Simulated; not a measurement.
System: bcc Nb. Method: HSE06 (PAW).

An unreconstructed slab of the (110) face, with its geometry taken from r²SCAN and not relaxed again under HSE06 (forces of up to 0.25 eV/Å remain), has 6 atoms, two equal faces of 7.721 Å² each and an energy of -27323.1882 eV. A bulk cell of 2 atoms with the same orientation and in-plane k mesh has -9108.4392 eV. Energies are extrapolated to zero smearing.

Run with plane-wave cutoff 500 eV, 10×10×1 k mesh (along the axes of the cell as run), Fermi–Dirac smearing 0.1 eV, scalar-relativistic PAW data made under PBE.

Worked out: γ = (E_slab − N E_bulk per atom)/2A = [-27323.1882 − 6 × (-9108.4392/2)]/(2 × 7.721) = 0.1379 eV/Å². With 16.022 J/m² per eV/Å² this is 2.21 J/m², or 1.06 eV per surface cell and face.

Note: exact exchange on metals is sensitive to the k mesh and can open a false gap; the run warned that the count of filled bands differs between k points; the run warned that its SCF threshold was loose for the stress; the run warned of electron density left in the vacuum; the run warned that its exchange threshold was loose for the stress.
